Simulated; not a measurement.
# OH⁻ ··· OCS

The pair of OH⁻ (SMILES [OH-], atoms 1–2) and OCS (SMILES O=C=S, atoms 3–5), both closed shells, in one local arrangement (a lower one may exist), relaxed at PBE0-D4/def2-TZVPD:

```
5
angstrom
O 0.3793 0.1006 -1.0019
H -0.5137 -0.1086 -1.3073
O 1.2435 0.2851 1.0302
C 0.2491 0.0553 0.3781
S -1.3582 -0.3325 0.9009
```

Computed with an electronic-structure code (basis: def2-TZVPPD, with def2-QZVPPD for the basis limit); correlated methods freeze the cores. B3LYP uses VWN-RPA correlation. Extrapolation: Hartree–Fock as exp(−7.88 √X), correlation as X^−2.97. Interaction energies count from these two fragments, frozen as in the pair, with the counterpoise correction; negative means bound.

Q: What is the interaction energy by CCSD(T) at an estimated basis limit (MP2 extrapolated from triple and quadruple zeta, plus CCSD(T) − MP2 in triple zeta)? (Judge from chemistry; the value comes from the calculation.)

A: Computed: -103.06 kcal/mol. Hartree–Fock alone gives -122.88 kcal/mol at the basis limit. It counts from the two fragments frozen as in the pair.

The same quantity by other methods in triple zeta, and each one's difference from that estimate:
```tsv
method	E_int (kcal/mol)	difference
PBE-D4	-98.98	4.08
revPBE-D4	-95.78	7.28
BLYP-D4	-89.89	13.17
r2SCAN-D4	-106.70	-3.65
B97M-V	-105.74	-2.68
PBE0-D4	-112.28	-9.23
B3LYP-D4	-102.37	0.69
HSE06-D4	-112.17	-9.12
wB97X-V	-111.64	-8.58
wB97M-V	-108.51	-5.46
B2PLYP	-97.50	5.56
HF	-122.53	-19.47
MP2	-95.56	7.49
CCSD	-103.87	-0.82
CCSD(T)	-97.83	5.22
```
Differences are method less estimate.

Q: Which atoms make the shortest contact between the fragments?

A: O1 and C4, 1.39 Å apart.

Energy to bend the free fragments (PBE0-D4 minima) into their shapes in the pair, CCSD(T)/def2-TZVPPD: OH⁻ 0.00 kcal/mol; OCS 43.35 kcal/mol. This must be added to the interaction energy to get the binding energy from relaxed fragments.

Basis-set superposition shift (counterpoise-corrected less uncorrected): CCSD(T) 3.44; MP2 3.53; HF 0.12; PBE0-D4 0.34; wB97M-V 0.25 kcal/mol.

T1 diagnostic: at most 0.027. The restricted Hartree–Fock reference is unstable towards an unrestricted one at one or more of these structures.

For scale, one of the runs: CCSD(T)/def2-TZVPPD, 185 basis functions, launched by `dft run in.yaml --threads 2 --pin off --events-out ev --progress --plain --max-ram 5222MiB`. Hardware: 2 CPU threads of an Arm Neoverse V1, shared host. Wall time 57 s; peak host memory 1.9 GiB.
